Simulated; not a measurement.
C4H9Cl can be A, `CC(C)(C)Cl`, or B, `CCC(C)Cl`.

Isolated molecules relaxed with PBE0-D4/def2-TZVP; ΔE leaves out vibrations. CCSD(T)/CBS is the MP2 limit (def2-TZVPP, def2-QZVPP) plus CCSD(T) − MP2 in def2-TZVPP, frozen cores. Functionals use def2-TZVPP. B3LYP here is the variant with VWN-RPA as its local correlation; programs differ in this. Each species was taken in one conformer, which may not be the lowest.

A:

Z-matrix (Å, degrees):
```
C
C 1 1.516
H 1 1.094 2 109.4
H 1 1.091 2 111.0 3 119.6
H 1 1.091 2 111.0 3 -119.6
C 2 1.516 1 111.5 3 -62.7
C 2 1.516 1 111.5 3 62.7
Cl 2 1.821 1 107.3 3 180.0
H 6 1.091 2 111.0 1 -177.6
H 6 1.091 2 111.0 1 -56.9
H 6 1.094 2 109.4 1 62.7
H 7 1.094 2 109.4 1 -62.7
H 7 1.091 2 111.0 1 177.6
H 7 1.091 2 111.0 1 56.9
```

B:

```xyz
14

C    -1.0114    1.4621   -0.7990
C     0.1860    0.6091   -0.4269
C    -0.1425   -0.5987    0.4272
C     1.0833   -1.3571    0.8781
Cl   -1.2228   -1.7236   -0.4817
H    -0.7030    2.3314   -1.3830
H    -1.7292    0.8930   -1.3920
H    -1.5279    1.8263    0.0935
H     0.9061    1.2096    0.1424
H     0.7085    0.2679   -1.3267
H    -0.7391   -0.2926    1.2897
H     1.7191   -0.7016    1.4805
H     1.6608   -1.7014    0.0177
H     0.8121   -2.2245    1.4802
```

(1) Which is lower in electronic energy at CCSD(T)/CBS, and by how much? (Estimate.)

(2) Give E(B) − E(A) in kJ/mol with B3LYP-D4, B2PLYP, B3LYP, CCSD(T)/def2-TZVPP, r2SCAN-D4, PBE0-D4, PBE-D4. (Best estimate.)

(3) Does the order hold for the free energy at 298.15 K (harmonic terms from PBE0-D4)? (Best estimate.)

Largest T1 diagnostic: 0.009.

Answers

(1) The program gave: A, by 12.3 kJ/mol.

(2) The calculation gave: B3LYP-D4 9.2, B2PLYP 9.4, B3LYP 6.0, CCSD(T)/def2-TZVPP 12.5, r2SCAN-D4 11.7, PBE0-D4 8.8, PBE-D4 8.8. None reverses the order clearly.

(3) The calculation gave: Yes: G(B) − G(A) = +10.1 kJ/mol, for one conformer each.

In def2-TZVPP, CCSD(T) changes the Hartree–Fock value by +6.6 kJ/mol (the triples alone add +1.4 kJ/mol) and MP2 changes it by +9.0 kJ/mol. The D4 term adds +3.3 kJ/mol with B3LYP and +1.6 kJ/mol with PBE0; it sums over pairs of atoms, weighted by their polarisabilities, and B3LYP, whose exchange is more repulsive, gets the larger term.

Wall times of runs on species here (14 atoms): PBE-D4/def2-TZVPP single point (2 runs), 2 to 3.3 s each; PBE0-D4/def2-TZVPP single point (2 runs), 2.7 to 3.1 s each; B3LYP-D4/def2-TZVPP single point (2 runs), 4.8 to 5.5 s each; PBE0-D4/def2-TZVP relaxation (2 runs), 17 to 25 s each; PBE0-D4/def2-TZVP vibrational analysis (2 runs), 2.4 to 3.1 min each; CCSD(T)/def2-TZVPP single point (2 runs), 2.6 to 4.3 min each. They ran on 4 threads of Arm Neoverse V2 or Intel Xeon 6975P-C. The hosts were shared, and the program was a development build.
